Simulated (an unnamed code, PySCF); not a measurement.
A molecule has these computed properties:

```
Quantity                                                                                                                                                                                                                Result
--------------------------------------------------------------------------------------------------------------------------------------------------------------------------------------------------------------  --------------
atomisation energy (CCSD(T)/CBS(cc-pV(Q+d)Z,cc-pV(5+d)Z) + [CCSDT(Q) - CCSD(T)]/cc-pV(T+d)Z + [CCSDTQ - CCSDT(Q)]/cc-pV(D+d)Z + core + X2C, the unnamed code; electronic, to ground-state atoms. No spin-orbit coupling)  217.0 kcal/mol
dipole moment (CAM-B3LYP/def2-TZVPD, PySCF; gas phase, geometry PBE-D3(BJ)/def2-TZVPD)                                                                                                                                  3.57 D
mean static polarisability (r2SCAN/def2-TZVPD, PySCF; gas phase, geometry PBE-D3(BJ)/def2-TZVPD)                                                                                                                    34.4 bohr³
mean static polarisability (M06-2X/def2-TZVPD, PySCF; gas phase, geometry PBE-D3(BJ)/def2-TZVPD)                                                                                                                    34.0 bohr³
mean static polarisability (CAM-B3LYP/def2-TZVPD, PySCF; gas phase, geometry PBE-D3(BJ)/def2-TZVPD)                                                                                                                 34.0 bohr³
mean static polarisability (PBE/def2-TZVPD, PySCF; gas phase, geometry PBE-D3(BJ)/def2-TZVPD)                                                                                                                       35.3 bohr³
dipole moment (r2SCAN/def2-TZVPD, PySCF; gas phase, geometry PBE-D3(BJ)/def2-TZVPD)                                                                                                                                     3.24 D
dipole moment (PBE/def2-TZVPD, PySCF; gas phase, geometry PBE-D3(BJ)/def2-TZVPD)                                                                                                                                        3.09 D
dipole moment (M06-2X/def2-TZVPD, PySCF; gas phase, geometry PBE-D3(BJ)/def2-TZVPD)                                                                                                                                     3.78 D
```

### Question
Which substance is it?
A) HFSi cation (SMILES F[SiH] without its charge, charge +1, multiplicity 2)
B) HOSi (SMILES O=[SiH], multiplicity 2)
C) CHO (SMILES [CH]=O, multiplicity 2)
D) GaO (SMILES [O]=[Ga], multiplicity 2)

### Answer
B, HOSi (SMILES O=[SiH], multiplicity 2). The others differ: CHO (SMILES [CH]=O, multiplicity 2) has dipole moment 1.72 D (M06-2X/def2-TZVPD, PySCF; gas phase, geometry PBE0-D3(BJ)/def2-TZVPD) and dipole moment 1.47 D (PBE/def2-TZVPD, PySCF; gas phase, geometry PBE0-D3(BJ)/def2-TZVPD); HFSi cation (SMILES F[SiH] without its charge, charge +1, multiplicity 2) has mean static polarisability 19.7 bohr³ (M06-2X/def2-TZVPD, PySCF; gas phase, geometry r2SCAN-D4/def2-TZVPD) and mean static polarisability 21.2 bohr³ (PBE/def2-TZVPD, PySCF; gas phase, geometry TPSSh-D3(BJ)/def2-TZVPD); GaO (SMILES [O]=[Ga], multiplicity 2) has dipole moment 3.70 D (PBE/def2-TZVPD, PySCF; gas phase, geometry PBE0-D3(BJ)/def2-TZVPD) and mean static polarisability 38.7 bohr³ (M06-2X/def2-TZVPD, PySCF).

The unnamed code is an electronic-structure program.
